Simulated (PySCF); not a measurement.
# C4H7NO (ethoxyacetonitrile) at 6 levels

Aim: a comparison of 6 runs (B3LYP/def2-SVP, BHLYP/def2-SVP, CAM-B3LYP/def2-SVP, M06-2X/def2-SVP, M06-L/def2-SVP, r2SCAN/def2-SVP) of C4H7NO (ethoxyacetonitrile). Input form: a Python script.

The calculation is run with PySCF 2.14.0.

**1. The structure to begin with**

The species is C4H7NO (13 atoms), meant as a singlet with charge 0. As SMILES, `CCOCC#N`. The shape is that of a GFN2-xTB optimisation. This is a higher conformer, about 8 kJ/mol above the lowest found by a separate search.

Bond lengths: C1–C2 1.527 Å, C2–O3 1.411 Å, O3–C4 1.409 Å, C4–C5 1.449 Å, C5–N6 1.142 Å, C1–H7 1.086 Å, C1–H8 1.088 Å, C1–H9 1.088 Å, C2–H10 1.101 Å, C2–H11 1.092 Å, C4–H12 1.103 Å, C4–H13 1.104 Å. Some angles: C1–C2–O3 114.1°, C2–O3–C4 114.4°, O3–C4–C5 109.5°, C4–C5–N6 179.0°, C1–C2–H10 110.0°, C1–C2–H11 109.9°, O3–C2–H10 110.0°, O3–C2–H11 104.0°, C2–C1–H7 109.3°, C2–C1–H8 109.9°.

**2. The energy at B3LYP/def2-SVP (run 1)**

Input file input.py:

```python
# CCOCC#N
from pyscf import gto, dft

mol = gto.M(
    atom=[
    ('C', (-0.242830, -1.657610, 0.567510)),
    ('C', (0.619150, -0.889420, -0.431740)),
    ('O', (0.022510, 0.292830, -0.917680)),
    ('C', (-0.099380, 1.319200, 0.039890)),
    ('C', (-0.500530, 2.548100, -0.614960)),
    ('N', (-0.819500, 3.525000, -1.112500)),
    ('H', (0.199980, -2.632890, 0.748990)),
    ('H', (-1.243080, -1.795710, 0.163610)),
    ('H', (-0.315010, -1.133160, 1.518110)),
    ('H', (1.599080, -0.660040, 0.015510)),
    ('H', (0.776760, -1.493740, -1.328050)),
    ('H', (-0.860700, 1.079140, 0.801050)),
    ('H', (0.863550, 1.498300, 0.550250)),
],
    max_memory=1860,
    verbose=4,
    basis='def2-svp',
    charge=0,
)

mf = dft.RKS(mol, xc='b3lyp')
mf.grids.level = 5
mf.conv_tol = 1e-10
mf.kernel()
if not mf.converged:
    mf = mf.newton().run(mf.mo_coeff, mf.mo_occ)

e_final = mf.e_tot
print(f'total energy: {e_final:.8f} hartree')
```

The run is started by

```console
$ OMP_NUM_THREADS=1 python input.py
```

Output:

```text
PySCF version 2.14.0

[... 83 lines left out ...]
converged SCF energy = -286.360405275755
total energy: -286.36040528 hartree
```

Wall time 38 s (1 thread of Intel Xeon at 2.70GHz, shared host); peak memory 0.67 GiB.

**3. A single-point energy at BHLYP/def2-SVP (run 2)**

Input file input.py:

```python
from pyscf import gto, dft

system = gto.Mole()
system.atom = '''
C   -0.242830  -1.657610   0.567510
C    0.619150  -0.889420  -0.431740
O    0.022510   0.292830  -0.917680
C   -0.099380   1.319200   0.039890
C   -0.500530   2.548100  -0.614960
N   -0.819500   3.525000  -1.112500
H    0.199980  -2.632890   0.748990
H   -1.243080  -1.795710   0.163610
H   -0.315010  -1.133160   1.518110
H    1.599080  -0.660040   0.015510
H    0.776760  -1.493740  -1.328050
H   -0.860700   1.079140   0.801050
H    0.863550   1.498300   0.550250
'''
system.charge = 0
system.basis = 'def2-svp'
system.verbose = 4
system.max_memory = 1860
system.spin = 0
system.build()

myscf = dft.RKS(system, xc='bhandhlyp')
myscf.grids.level = 5
myscf.conv_tol = 1e-10
myscf.kernel()
if not myscf.converged:
    myscf = myscf.newton().run(myscf.mo_coeff, myscf.mo_occ)

etot = myscf.e_tot
print(f'total energy: {etot:.8f} hartree')
```

The run is started by

```console
$ OMP_NUM_THREADS=1 python input.py
```

Output:

```text
PySCF version 2.14.0

[... 83 lines left out ...]
converged SCF energy = -286.188083813695
total energy: -286.18808381 hartree
```

It took 36 s on 1 thread of Intel Xeon at 2.70GHz, shared host; peak memory 0.67 GiB.

Runs 3 to 5 aren't shown in full; the table further down has their settings and results.

**4. A single-point energy at r2SCAN/def2-SVP (run 6)**

Input file job.py:

```python
from pyscf import gto, dft

mol = gto.M(
    atom='''
C       -0.242830      -1.657610       0.567510
C        0.619150      -0.889420      -0.431740
O        0.022510       0.292830      -0.917680
C       -0.099380       1.319200       0.039890
C       -0.500530       2.548100      -0.614960
N       -0.819500       3.525000      -1.112500
H        0.199980      -2.632890       0.748990
H       -1.243080      -1.795710       0.163610
H       -0.315010      -1.133160       1.518110
H        1.599080      -0.660040       0.015510
H        0.776760      -1.493740      -1.328050
H       -0.860700       1.079140       0.801050
H        0.863550       1.498300       0.550250
''',
    verbose=3,
    basis='def2-svp',
    max_memory=1860,
)

calc0 = dft.RKS(mol)
calc0.xc = 'r2scan'
calc0.grids.level = 5
calc0.conv_tol = 1e-10
calc0.kernel()
if not calc0.converged:
    calc0 = calc0.newton().run(calc0.mo_coeff, calc0.mo_occ)

etot = calc0.e_tot
print(f'total energy: {etot:.8f} hartree')
```

The run is started by

```console
$ OMP_NUM_THREADS=1 python job.py
```

Output:

```text
converged SCF energy = -286.186196751569
total energy: -286.18619675 hartree
```

It took 67 s on 1 thread of Intel Xeon at 2.70GHz, shared host; peak memory 0.73 GiB.

**5. The series**

| run | level | energy (Eh) | dipole moment (D) | HOMO energy (eV) | LUMO energy (eV) | wall time |
| --- | --- | --- | --- | --- | --- | --- |
| 1 | B3LYP/def2-SVP | -286.360405 | 4.63 | -7.74 | 0.21 | 38 s |
| 2 | BHLYP/def2-SVP | -286.188084 | 4.86 | -9.62 | 1.60 | 36 s |
| 3 | CAM-B3LYP/def2-SVP | -286.216978 | 4.69 | -9.44 | 1.65 | 57 s |
| 4 | M06-2X/def2-SVP | -286.227209 | 4.74 | -9.59 | 1.47 | 67 s |
| 5 | M06-L/def2-SVP | -286.319581 | 4.76 | -6.77 | -0.37 | 71 s |
| 6 | r2SCAN/def2-SVP | -286.186197 | 4.74 | -6.76 | -0.46 | 67 s |

**6. Results**

```
            quantity          value
 run 6: total energy  -286.18620 Eh
run 6: dipole moment         4.74 D
  run 6: HOMO energy       -6.76 eV
  run 6: LUMO energy       -0.46 eV
run 6: HOMO–LUMO gap        6.30 eV
```

The dipole moment (its size) runs from 4.63 D (B3LYP/def2-SVP) to 4.86 D (BHLYP/def2-SVP). The HOMO–LUMO gap runs from 6.30 eV (r2SCAN/def2-SVP) to 11.22 eV (BHLYP/def2-SVP). Totals of different functionals can't be ranked against each other. All runs together took 5.6 min, the longest 71 s.
